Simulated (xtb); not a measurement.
C2H3O2, charge -1, singlet, geometry from GFN2-xTB of the parent state (a state made from the parent by changing its charge); GFN1-xTB in xtb 6.7.1.

Input for xtb:
```
$ xtb mol.xyz --gfn 1 --chrg -1 --uhf 0 --json

# file mol.xyz
7

C      0.04765939     0.08243276    -0.05118241
O      0.27214038     1.15850639    -0.57845970
O     -1.15674511    -0.20174152     0.49367599
H     -1.74941322     0.55735887     0.38773571
C      0.98018779    -0.98897084     0.06432854
H      0.69019151    -1.90286014     0.54732555
H      1.96897649    -0.86938916    -0.33566831
```

Output, abridged:

```
   ID    Z sym.   atoms
    1    6 C      1, 5
    2    8 O      2, 3
    3    1 H      4, 6, 7

           -------------------------------------------------
          |                Calculation Setup                |
           -------------------------------------------------

           -------------------------------------------------
          |                 G F N 1 - x T B                 |
           -------------------------------------------------

          ...................................................
          :                      SETUP                      :
          :.................................................:
          :  # basis functions                  22          :
          :  # atomic orbitals                  22          :
          :  # shells                           14          :
          :  # electrons                        24          :
          :  # halogen bonds                     0          :
          :  max. iterations                   250          :
          :  Hamiltonian                  GFN1-xTB          :
          :  restarted?                      false          :
          :  GBSA solvation                  false          :
          :  PC potential                    false          :
          :  electronic temp.          300.0000000     K    :
          :  accuracy                    1.0000000          :
          :  -> integral cutoff          0.2500000E+02      :
          :  -> integral neglect         0.1000000E-07      :
          :  -> SCF convergence          0.1000000E-05 Eh   :
          :  -> wf. convergence          0.2000000E-04 e    :
          :  Broyden damping             0.4000000          :
          :  net charge                         -1          :
          :  unpaired electrons                  0          :
          ...................................................

 iter      E             dE          RMSdq      gap      omega  full diag
   1    -15.4729369 -0.154729E+02  0.953E+00    6.22       0.0  T
   2    -15.5737559 -0.100819E+00  0.527E+00    4.92       1.0  T
   3    -15.5743310 -0.575107E-03  0.207E+00    5.22       1.0  T
   4    -15.5763695 -0.203856E-02  0.101E-01    5.01       1.0  T
   5    -15.5764470 -0.774794E-04  0.484E-02    5.06       1.0  T
   6    -15.5764525 -0.547703E-05  0.134E-02    5.05       2.8  T
   7    -15.5764527 -0.173713E-06  0.229E-03    5.05      16.5  T
   8    -15.5764527  0.127865E-07  0.163E-03    5.05      23.2  T
   9    -15.5764527 -0.169763E-07  0.765E-05    5.05     494.0  T
  10    -15.5764527  0.934897E-11  0.574E-05    5.05     658.5  T

   *** convergence criteria satisfied after 10 iterations ***

         :::::::::::::::::::::::::::::::::::::::::::::::::::::
         ::                     SUMMARY                     ::
         :::::::::::::::::::::::::::::::::::::::::::::::::::::
         :: total energy             -15.448411148176 Eh    ::
         :: gradient norm              0.129526450208 Eh/a0 ::
         :: HOMO-LUMO gap              5.053134858311 eV    ::
         ::.................................................::
         :: SCC energy               -15.576452674989 Eh    ::
         :: -> electrostatic           0.239644211600 Eh    ::
         :: repulsion energy           0.129510892147 Eh    ::
         :: dispersion energy         -0.001469365334 Eh    ::
         :: halogen bond corr.         0.000000000000 Eh    ::
         :: add. restraining           0.000000000000 Eh    ::
         :: total charge              -1.000000000000 e     ::
         :::::::::::::::::::::::::::::::::::::::::::::::::::::

           -------------------------------------------------
          |                Property Printout                |
           -------------------------------------------------

    * Orbital Energies and Occupations

         #    Occupation            Energy/Eh            Energy/eV
      -------------------------------------------------------------
         1        2.0000           -0.5774619             -15.7135
         2        2.0000           -0.5106535             -13.8956
         3        2.0000           -0.4461774             -12.1411
         4        2.0000           -0.3794341             -10.3249
         5        2.0000           -0.3620062              -9.8507
         6        2.0000           -0.3545666              -9.6482
         7        2.0000           -0.3180985              -8.6559
         8        2.0000           -0.2666028              -7.2546
         9        2.0000           -0.2636655              -7.1747
        10        2.0000           -0.2602163              -7.0808
        11        2.0000           -0.1931639              -5.2563
        12        2.0000           -0.1200000              -3.2654 (HOMO)
        13                          0.0656993               1.7878 (LUMO)
        14                          0.0816166               2.2209
        15                          0.1399168               3.8073
        16                          0.1822227               4.9585
        17                          0.4420091              12.0277
        18                          0.5213659              14.1871
        19                          0.5468229              14.8798
        20                          0.5953300              16.1998
        21                          0.6780396              18.4504
        22                          0.9836414              26.7662
      -------------------------------------------------------------
                  HL-Gap            0.1856993 Eh            5.0531 eV
             Fermi-level           -0.0271503 Eh           -0.7388 eV

  Mulliken/CM5 charges         n(s)   n(p)   n(d)
     1C     0.52851  0.57698   0.941  2.530  0.000
     2O    -0.72549 -0.77220   1.734  4.991  0.000
     3O    -0.58601 -0.78165   1.697  4.889  0.000
     4H     0.29745  0.47328   0.703  0.000  0.000
     5C    -0.48496 -0.58026   1.004  3.481  0.000
     6H    -0.01769  0.03949   1.018  0.000  0.000
     7H    -0.01181  0.04437   1.012  0.000  0.000

Wiberg/Mayer (AO) data.
largest (>0.10) Wiberg bond orders for each atom

 ---------------------------------------------------------------------------
     #   Z sym  total        # sym  WBO       # sym  WBO       # sym  WBO
 ---------------------------------------------------------------------------
     1   6 C    3.849 --     5 C    1.466     2 O    1.439     3 O    0.945
     2   8 O    1.747 --     1 C    1.439     5 C    0.183
     3   8 O    1.971 --     1 C    0.945     4 H    0.892
     4   1 H    0.947 --     3 O    0.892
     5   6 C    3.693 --     1 C    1.466     6 H    0.990     7 H    0.989
                             2 O    0.183
     6   1 H    1.007 --     5 C    0.990
     7   1 H    1.009 --     5 C    0.989
 ---------------------------------------------------------------------------

Topologies differ in total number of bonds
Writing topology from bond orders to xtbtopo.mol

 dipole moment from electron density (au)
     X       Y       Z
  -1.2504   0.0619   0.4171  total (Debye):    3.354

           -------------------------------------------------
          | TOTAL ENERGY              -15.448411148176 Eh   |
          | GRADIENT NORM               0.129526450208 Eh/α |
          | HOMO-LUMO GAP               5.053134858311 eV   |
           -------------------------------------------------

normal termination of xtb
```
